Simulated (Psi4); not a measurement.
**C3H6 (propene): r2SCAN/6-311+G(d,p) (density fitting, sweep point 7)**

We compute the energy of C3H6 (propene). 

The calculation is run with Psi4 1.11.

3 further runs of the same task are left out: 2 that didn't finish, 1 set aside as unsound or not needed.

### Step 1. Starting point

C3H6 has 9 atoms, charge 0, and is taken as a singlet. As SMILES, `C=CC`. The shape is that of a PBE0-D4/def2-TZVP optimisation.

Bond lengths: C1–C2 1.325 Å, C2–C3 1.490 Å, C1–H4 1.086 Å, C1–H5 1.084 Å, C2–H6 1.088 Å, C3–H7 1.095 Å, C3–H8 1.095 Å, C3–H9 1.092 Å. Some angles: C1–C2–C3 125.1°, C1–C2–H6 118.7°, C3–C2–H6 116.2°, C2–C1–H4 121.4°, C2–C1–H5 121.6°, C2–C3–H7 111.0°, C2–C3–H8 111.0°, C2–C3–H9 111.5°, H4–C1–H5 117.0°, H7–C3–H8 106.6°.

### Step 2. A single-point energy at r2SCAN/6-311+G(d,p) (density fitting, sweep point 7)

Input file job.in:

```
memory 1600 mb

molecule {
  0 1
  C     -1.129400     0.554100    -0.580200
  C      0.157600     0.266300    -0.447400
  C      0.744900    -0.543600     0.656400
  H     -1.864800     0.202700     0.137400
  H     -1.495500     1.149800    -1.408200
  H      0.857000     0.641500    -1.192300
  H      1.261600    -1.425300     0.264300
  H      1.490400     0.033400     1.212800
  H     -0.021900    -0.879100     1.357300
  symmetry c1
}

set {
  basis              6-311+G**
  scf_type           df
  damping_percentage 30
}

E, wfn = energy('r2scan', return_wfn=True)
print_variables()
```

Launch:

```
$ psi4 job.in job.out -n 1
```

job.out:

```text
[...]
  Running in c1 symmetry.
[...]
  Nuclear repulsion =   70.998120861376321
[...]
  Multiplicity = 1
[...]
  Nalpha       = 12
  Nbeta        = 12
[...]
    Number of basis functions: 102
[...]
   @DF-RKS iter   1:  -117.36813621385562   -2.04298e-01   9.35665e-03 ADIIS/DIIS
[...]
   @DF-RKS iter  25:  -117.85664749246709    3.54688e-07   6.92378e-09 DIIS/DAMP=30%
[...]
    Orbital Energies [Eh]
    ---------------------
    Doubly Occupied:
       1A    -10.038068     2A    -10.029134     3A    -10.021318
       4A     -0.757006     5A     -0.654831     6A     -0.523116
       7A     -0.437289     8A     -0.391620     9A     -0.384621
      10A     -0.341235    11A     -0.315353    12A     -0.237049
[...]
  @DF-RKS Final Energy:  -117.85664749246709
   => Energetics <=
    Nuclear Repulsion Energy =             70.9981208613763215
    One-Electron Energy =                -297.3879757740751302
    Two-Electron Energy =                 126.9569441665362461
    DFT Exchange-Correlation Energy =     -18.4237367463045238
    Empirical Dispersion Energy =           0.0000000000000000
    VV10 Nonlocal Energy =                  0.0000000000000000
    Total Energy =                       -117.8566474924670899
[...]
 Multipole Moments:
 ------------------------------------------------------------------------------------
     Multipole            Electronic (a.u.)      Nuclear  (a.u.)        Total (a.u.)
 ------------------------------------------------------------------------------------
 L = 1.  Multiply by 2.5417464519 to convert [e a0] to [Debye]
 Dipole X            :         -0.3941672            0.5462822            0.1521150
 Dipole Y            :          0.5959310           -0.6666794           -0.0707484
 Dipole Z            :         -0.8216967            0.8939091            0.0722124
 Magnitude           :                                                    0.1826443
[...]
```

It took 47 s on 1 thread of Intel Xeon Platinum 8488C (Sapphire Rapids), shared host; peak memory 0.89 GiB.

### Step 3. Results

At r2SCAN/6-311+G** (density fitting, sweep point 7):

```
     quantity          value
 total energy  -117.85665 Eh
dipole moment         0.46 D
  HOMO energy       -6.45 eV
  LUMO energy       -0.40 eV
HOMO–LUMO gap        6.06 eV
```
